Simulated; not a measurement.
Input file:

```yaml
crystal:
  periodic: [false, false, false]
  atoms:
    - {symbol: Si, position_ang: [0.000000, 0.000000, 2.159500]}
    - {symbol: P, position_ang: [0.000000, 0.000000, 0.000000]}
    - {symbol: Si, position_ang: [0.000000, 0.000000, -2.159500]}
basis:
  gaussian: {orbitals: 6-31G}
magnetization: {spin_polarized: false, initial_magnetization: 5}
correlation: {active_space: {window: {electrons: 7, orbitals: 7}, states: [{multiplicity: 6, weights: [1, 1, 1, 1, 1, 1, 1, 1, 1, 1, 1, 1, 1, 1, 1, 1, 1, 1, 1, 1, 1, 1, 1, 1, 1, 1, 1, 1, 1, 1]}]}}
accuracy: high
```

```sh
$ dft run in.yaml --threads 1 --pin off --events-out ev --progress --plain --max-ram 2393MiB
```

Problem. How does this run end?

Solution. Converged. The settings were drawn as a stress test.
```
773 factors; integrals over basis functions are off by at most 3.4e-9 eV
mean field evaluation 1: about -24985.9396 eV, gradient 7.3e0 eV
mean field evaluation 2: about -24985.9462 eV, gradient 7.3e0 eV
mean field evaluation 4: about -24986.6532 eV, gradient 1.2e0 eV
mean field evaluation 8: about -24986.6881 eV, gradient 4.1e-3 eV
mean field evaluation 16: about -24986.6881 eV, gradient 7.9e-5 eV
mean field evaluation 32: about -24987.1600 eV, gradient 7.1e-2 eV
mean field evaluation 64: about -24986.2188 eV, gradient 1.1e1 eV
mean field evaluation 96: about -24986.9579 eV, gradient 5.6e-5 eV
mean field evaluation 128: about -24986.6881 eV, gradient 4.9e-7 eV
mean field evaluation 160: about -24987.5618 eV, gradient 2.2e-1 eV
mean field evaluation 192: about -24987.1603 eV, gradient 1.8e-3 eV
mean field evaluation 224: about -24986.9579 eV, gradient 8.8e-5 eV
mean field -24987.56264193 eV, -918.2759899126 hartree, gradient 2.5e-8 eV, S^2 8.750000; 16 other end points of the search recorded, 0 dependent functions left out
reference -24987.56264193 eV, -918.2759899126 hartree; 24, 19 occupied and 15, 20 virtual orbitals, 773 factors
state -24987.95651777 eV, -918.2904645828 hartree
state -24987.17236897 eV, -918.2616476460 hartree
state -24987.17236897 eV, -918.2616476460 hartree
state -24986.97284428 eV, -918.2543152487 hartree
state -24986.97284427 eV, -918.2543152486 hartree
state -24986.49612684 eV, -918.2367962061 hartree
state -24986.22330518 eV, -918.2267701948 hartree
state -24985.36759594 eV, -918.1953234605 hartree
state -24985.36759594 eV, -918.1953234605 hartree
state -24985.20097928 eV, -918.1892004112 hartree
state -24985.20097928 eV, -918.1892004110 hartree
state -24984.63593652 eV, -918.1684354726 hartree
state -24983.90950118 eV, -918.1417394662 hartree
state -24983.90950118 eV, -918.1417394662 hartree
state -24982.88927005 eV, -918.1042466637 hartree
state -24982.68592094 eV, -918.0967737219 hartree
state -24982.68468219 eV, -918.0967281987 hartree
state -24982.54439995 eV, -918.0915729212 hartree
state -24982.54439995 eV, -918.0915729212 hartree
state -24982.11477991 eV, -918.0757846762 hartree
state -24982.08080819 eV, -918.0745362383 hartree
state -24982.08080819 eV, -918.0745362383 hartree
state -24981.54765020 eV, -918.0549430438 hartree
state -24981.15154909 eV, -918.0403865965 hartree
state -24981.15154909 eV, -918.0403865965 hartree
state -24980.61468412 eV, -918.0206571727 hartree
state -24980.28478568 eV, -918.0085336286 hartree
state -24980.28478568 eV, -918.0085336285 hartree
state -24978.54406848 eV, -917.9445634513 hartree
state -24978.45114048 eV, -917.9411484104 hartree
Total energy: -24983.47379159 eV, -918.1257274343 hartree
```
The total printed last is the weighted mean of the 30 states, 4.483 eV above the lowest of them, and is no single state's energy.

Cost: the calculation behind this (3 atoms in its input) took 6.5 s of wall time on one thread of Arm Neoverse V2. The host was shared with other jobs. The program was a development build.
